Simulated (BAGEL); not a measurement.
# UHF/STO-3G (density fitting with qzvpp-jkfit) run of C2H2Cl2N (SMILES [N]=CC(Cl)Cl)

Aim: the vertical ionisation energy of C2H2Cl2N at UHF/STO-3G (density fitting with qzvpp-jkfit), from 2 runs. 

The calculation is run with BAGEL 1.2.2.

3 further runs of the same task are left out: 3 that didn't finish. Runs told in other sessions of the task aren't counted.

### Step 1. Starting point

C2H2Cl2N has 7 atoms, charge 0, and is taken as a doublet. SMILES: `[N]=CC(Cl)Cl`. Geometry: relaxed at GFN2-xTB. This is one conformer, not always the lowest.

Bond lengths: N1–C2 1.215 Å, C2–C3 1.528 Å, C3–Cl4 1.773 Å, C3–Cl5 1.773 Å, C2–H6 1.096 Å, C3–H7 1.092 Å. Angles: N1–C2–C3 124.6°, C2–C3–Cl4 109.0°, C2–C3–Cl5 109.1°, Cl4–C3–Cl5 110.8°, N1–C2–H6 123.6°, C3–C2–H6 111.8°, C2–C3–H7 110.7°, Cl4–C3–H7 108.6°, Cl5–C3–H7 108.7°.

### Step 2. The energy at UHF/STO-3G (density fitting with qzvpp-jkfit)

Contents of calc.json:

```json
{ "bagel": [

{
  "title": "molecule",
  "basis": "sto-3g",
  "df_basis": "qzvpp-jkfit",
  "angstrom": true,
  "geometry": [
    { "atom": "N", "xyz": [      -0.341370,      -0.602580,       1.833230 ] },
    { "atom": "C", "xyz": [      -0.456280,       0.060820,       0.821250 ] },
    { "atom": "C", "xyz": [       0.362090,      -0.150790,      -0.452200 ] },
    { "atom": "Cl", "xyz": [      -0.738380,      -0.542940,      -1.786030 ] },
    { "atom": "Cl", "xyz": [       1.278510,       1.325260,      -0.804820 ] },
    { "atom": "H", "xyz": [      -1.169540,       0.886770,       0.714710 ] },
    { "atom": "H", "xyz": [       1.064970,      -0.976530,      -0.326140 ] }
  ]
},

{ "title": "uhf", "nopen": 1 },

{ "title": "print", "file": "orbitals.molden", "orbitals": true }

]}
```

Run with:

```sh
$ BAGEL_NUM_THREADS=1 BAGEL calc.json > calc.out
```

What it wrote:

```text
* using 1 threads per process

  ===============================================================
  ===============================================================

  *** Geometry ***

  { "atom" : "N", "xyz" : [     -0.645096,     -1.138711,      3.464303 ] },
  { "atom" : "C", "xyz" : [     -0.862244,      0.114933,      1.551938 ] },
  { "atom" : "C", "xyz" : [      0.684251,     -0.284952,     -0.854534 ] },
  { "atom" : "Cl", "xyz" : [     -1.395336,     -1.026008,     -3.375108 ] },
  { "atom" : "Cl", "xyz" : [      2.416034,      2.504378,     -1.520889 ] },
  { "atom" : "H", "xyz" : [     -2.210110,      1.675752,      1.350606 ] },
  { "atom" : "H", "xyz" : [      2.012502,     -1.845374,     -0.616315 ] },

  Number of auxiliary basis functions:      519

  Since a DF basis is specified, we compute 2- and 3-index integrals:
    o Being stored without compression. Storage requirement is 0.005 GB

  Number of basis functions:       35
  Number of electrons      :       55

    * METHOD: MOLECULE                             0.20

  *** Open-shell HF ***

  === Nuclear Repulsion ===
   253.7491177029

      * DIIS with orbital gradients will be used.

  === UHF iteration (sto-3g) ===
      0      -1038.53877645          0.05126396           0.06
      1      -1038.71215474          0.03062969           0.06
      2      -1038.77260255          0.01858410           0.06
      3      -1038.80046981          0.00165713           0.06
      4      -1038.80233490          0.00055335           0.06
      5      -1038.80322534          0.00009160           0.06
      6      -1038.80426290          0.00003523           0.06
      7      -1038.80513393          0.00003008           0.06
      8      -1038.80592765          0.00002867           0.06
      9      -1038.80684071          0.00002752           0.06
     10      -1038.80769899          0.00002418           0.06
     11      -1038.80894834          0.00002365           0.06
     12      -1038.80885813          0.00003185           0.06
     13      -1038.80893006          0.00000840           0.06
     14      -1038.80895725          0.00000958           0.06
     15      -1038.80897688          0.00000393           0.06
     16      -1038.80898077          0.00000066           0.06
     17      -1038.80898078          0.00000037           0.06
     18      -1038.80898079          0.00000023           0.06
     19      -1038.80898080          0.00000009           0.06
     20      -1038.80898080          0.00000005           0.06
     21      -1038.80898080          0.00000002           0.06
     22      -1038.80898080          0.00000001           0.06
     23      -1038.80898080          0.00000001           0.06
    * SCF iteration converged.

    * S^2 (UHF) is 1.0006

    * Permanent dipole moment:
           (    0.011123,     0.074220,    -0.171110) a.u.

    * METHOD: UHF                                  1.54

    * METHOD: PRINT                                0.00

  ===============================================================
```

It took 1.9 s on 1 thread of Arm Neoverse V1, shared host; peak memory 0.077 GiB.

### Step 3. The singlet cation

Contents of input.json:

```json
{ "bagel": [

{
  "title": "molecule",
  "basis": "sto-3g",
  "df_basis": "qzvpp-jkfit",
  "angstrom": true,
  "geometry": [
    { "atom": "N", "xyz": [      -0.341370,      -0.602580,       1.833230 ] },
    { "atom": "C", "xyz": [      -0.456280,       0.060820,       0.821250 ] },
    { "atom": "C", "xyz": [       0.362090,      -0.150790,      -0.452200 ] },
    { "atom": "Cl", "xyz": [      -0.738380,      -0.542940,      -1.786030 ] },
    { "atom": "Cl", "xyz": [       1.278510,       1.325260,      -0.804820 ] },
    { "atom": "H", "xyz": [      -1.169540,       0.886770,       0.714710 ] },
    { "atom": "H", "xyz": [       1.064970,      -0.976530,      -0.326140 ] }
  ]
},

{ "title": "hf", "charge": 1 },

{ "title": "print", "file": "orbitals.molden", "orbitals": true }

]}
```

Run with:

```sh
$ BAGEL_NUM_THREADS=1 BAGEL input.json > input.out
```

What it wrote:

```text
* using 1 threads per process

  ===============================================================
  ===============================================================

  *** Geometry ***

  { "atom" : "N", "xyz" : [     -0.645096,     -1.138711,      3.464303 ] },
  { "atom" : "C", "xyz" : [     -0.862244,      0.114933,      1.551938 ] },
  { "atom" : "C", "xyz" : [      0.684251,     -0.284952,     -0.854534 ] },
  { "atom" : "Cl", "xyz" : [     -1.395336,     -1.026008,     -3.375108 ] },
  { "atom" : "Cl", "xyz" : [      2.416034,      2.504378,     -1.520889 ] },
  { "atom" : "H", "xyz" : [     -2.210110,      1.675752,      1.350606 ] },
  { "atom" : "H", "xyz" : [      2.012502,     -1.845374,     -0.616315 ] },

  Number of auxiliary basis functions:      519

  Since a DF basis is specified, we compute 2- and 3-index integrals:
    o Being stored without compression. Storage requirement is 0.005 GB

  Number of basis functions:       35
  Number of electrons      :       55

    * METHOD: MOLECULE                             0.20

  *** RHF ***

  === Nuclear Repulsion ===
   253.7491177029

      * DIIS with orbital gradients will be used.

  === RHF iteration (sto-3g) ===
      0      -1038.18862399          0.02643145           0.03
      1      -1038.37345707          0.01650841           0.03
      2      -1038.45302008          0.00275749           0.03
      3      -1038.45663270          0.00116738           0.03
      4      -1038.45774091          0.00045884           0.03
      5      -1038.45797595          0.00015897           0.03
      6      -1038.45800456          0.00003044           0.03
      7      -1038.45800541          0.00001144           0.03
      8      -1038.45800553          0.00000473           0.03
      9      -1038.45800555          0.00000272           0.03
     10      -1038.45800555          0.00000096           0.03
     11      -1038.45800555          0.00000027           0.03
     12      -1038.45800555          0.00000010           0.03
     13      -1038.45800555          0.00000003           0.03
     14      -1038.45800555          0.00000001           0.03
     15      -1038.45800555          0.00000001           0.03
    * SCF iteration converged.

    * Permanent dipole moment:
           (    0.760592,     0.381696,    -2.285791) a.u.

    * METHOD: HF                                   0.57

    * METHOD: PRINT                                0.00

  ===============================================================
```

Wall time 0.91 s (1 thread of Arm Neoverse V1, shared host); peak memory 0.077 GiB.

### Step 4. Outcome

Level: UHF/STO-3G (density fitting with qzvpp-jkfit).

| quantity | value |
| --- | --- |
| doublet C2H2Cl2N: total energy | -1038.80898 Eh |
| doublet C2H2Cl2N: dipole moment | 0.47 D |
| doublet C2H2Cl2N: ⟨S²⟩ | 1.001 |
| singlet cation: total energy | -1038.45801 Eh |
| singlet cation: HOMO energy | -16.77 eV |
| singlet cation: LUMO energy | -7.04 eV |
| singlet cation: HOMO–LUMO gap | 9.74 eV |
| vertical ionisation energy (to the singlet cation) | 9.551 eV |

What this shows: Removing an electron at fixed nuclei costs 9.55 eV (921 kJ/mol). In a minimal basis such a difference can be off by several eV, whatever the method. ⟨S²⟩ (doublet C2H2Cl2N) is 1.00 where a pure doublet has 0.75: the reference is spin-contaminated.
